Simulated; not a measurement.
Stretching the F1–F2 bond in F2 (multiplicity 1 held). Energies count from the point at 1.396 Å.


Signs of static correlation in cc-pVDZ, with CASSCF(14,8), from runs.

```
R (Å)  T1 of restricted CCSD  ⟨S²⟩ of UHF  largest double amplitude of restricted CCSD  weight of the CASSCF reference in MRCISD               CASSCF natural occupations
-----  ---------------------  -----------  -------------------------------------------  ----------------------------------------  ---------------------------------------
1.117                  0.005        0.000                                        0.066                                     0.948  2.00 2.00 2.00 2.00 2.00 2.00 1.97 0.03
1.257                  0.007        0.000                                        0.119                                     0.947  2.00 2.00 2.00 2.00 2.00 2.00 1.94 0.07
1.396                  0.009        0.306                                        0.179                                     0.947  2.00 2.00 2.00 2.00 2.00 2.00 1.88 0.13
1.536                  0.012        0.664                                        0.245                                     0.947  2.00 2.00 2.00 2.00 2.00 2.00 1.79 0.21
1.676                  0.014        0.827                                          ___                                     0.948  2.00 2.00 2.00 2.00 2.00 2.00 1.68 0.32
1.885                  0.018        0.933                                        0.426                                     0.948  2.00 2.00 2.00 2.00 2.00 2.00 1.51 0.50
2.095                  0.021        0.975                                        0.533                                     0.949  2.00 2.00 2.00 2.00 2.00 2.00 1.35 0.65
2.444                  0.024        1.001                                          ___                                     0.949  2.00 2.00 2.00 2.00 2.00 2.00 1.18 0.83
2.793                  0.024        1.004                                        0.769                                     0.950  2.00 2.00 2.00 2.00 2.00 2.00 1.05 0.95
3.212                  0.023        1.004                                        0.827                                     0.950  2.00 2.00 2.00 2.00 2.00 2.00 1.00 1.00
3.770                  0.022        1.004                                        0.858                                     0.950  2.00 2.00 2.00 2.00 2.00 2.00 1.00 1.00
4.469                  0.022        1.004                                        0.869                                     0.950  2.00 2.00 2.00 2.00 2.00 2.00 1.00 1.00
5.586                  0.022        1.004                                        0.874                                     0.950  2.00 2.00 2.00 2.00 2.00 2.00 1.00 1.00
```

Question: Some entries are withheld; supply them.

Answer: 
- 1.676, largest double amplitude of restricted CCSD: 0.316
- 2.444, largest double amplitude of restricted CCSD: 0.677

Doubts at one or more of the structures used: a restricted determinant that unrestricted orbitals would lower (R-CCSD(T)/cc-pVDZ); other coupled-cluster roots lie near (R-CCSD(T)/cc-pVDZ); a spin-contaminated determinant (U-CCSD(T)/cc-pVDZ); T1 above 0.05 (U-CCSD(T)/cc-pVDZ); the program's own flag: other amplitudes (U-CCSD(T)/cc-pVDZ).
